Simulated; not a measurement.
Geometry (Å), basis cc-pVTZ:
```xyz
9

N     -0.00181     0.00359     1.22722
C      0.00162     1.08103     0.39732
C     -0.00281    -1.07869     0.40364
C      0.00285     0.70543    -0.95101
C     -0.00005    -0.71098    -0.94687
H      0.00309     2.08908     0.79989
H     -0.00547    -2.08436     0.81209
H      0.00547     1.35945    -1.81451
H     -0.00012    -1.37004    -1.80654
```

Output of a run of the program:

```
WARN dft: RAYON_NUM_THREADS=4 ignored (pool sized by the plan → 4); use --threads N
Functional definition: HF
integrals: 0.17 GiB planned
449 factors; integrals over basis functions are off by at most 9.1e-1 eV
mean field: 0.51 GiB planned
mean field evaluation 1: about -5665.4902 eV, gradient 2.5e1 eV
mean field evaluation 2: about -5667.4119 eV, gradient 7.6e0 eV
mean field evaluation 4: about -5667.6191 eV, gradient 5.4e-1 eV
mean field evaluation 8: about -5667.6206 eV, gradient 8.0e-7 eV
mean field -5667.62057829 eV, -208.2812146009 hartree, gradient 8.0e-7 eV, S^2 0.000000; 0 other end points of the search recorded, 0 dependent functions left out
5 core orbitals not correlated
525 factors; their error is unknown
reference -5667.62057829 eV, -208.2812146009 hartree; 13, 13 occupied and 188, 188 virtual orbitals, 525 factors
second order -23.48092247 eV of doubles, -0.00000000 eV of singles
Total energy: -5691.10150076 eV, -209.1441225858 hartree
```

Task: Write an input that produces this run.

Result: Several could match; the one computed here: 
```yaml
crystal:
  periodic: [false, false, false]
  atoms:
    - {symbol: N, position_ang: [-0.00181269, 0.00359022, 1.22722463]}
    - {symbol: C, position_ang: [0.00162323, 1.08102868, 0.39732440]}
    - {symbol: C, position_ang: [-0.00280630, -1.07868549, 0.40363605]}
    - {symbol: C, position_ang: [0.00285416, 0.70543113, -0.95100856]}
    - {symbol: C, position_ang: [-0.00005088, -0.71098333, -0.94686916]}
    - {symbol: H, position_ang: [0.00308933, 2.08907821, 0.79989107]}
    - {symbol: H, position_ang: [-0.00547032, -2.08436240, 0.81208774]}
    - {symbol: H, position_ang: [0.00547332, 1.35944646, -1.81451217]}
    - {symbol: H, position_ang: [-0.00012480, -1.37003976, -1.80653539]}
basis:
  gaussian:
    orbitals: cc-pVTZ
    fitting: {mean_field: def2-universal-jkfit, correlation: cc-pVTZ-RIFIT.json}
total_charge: -1
magnetization: {spin_polarized: false}
correlation: {method: mp2, electrons: outside_noble_gas}
``` A basis named .json is the Basis Set Exchange file of that set.

Keys are those of the program.
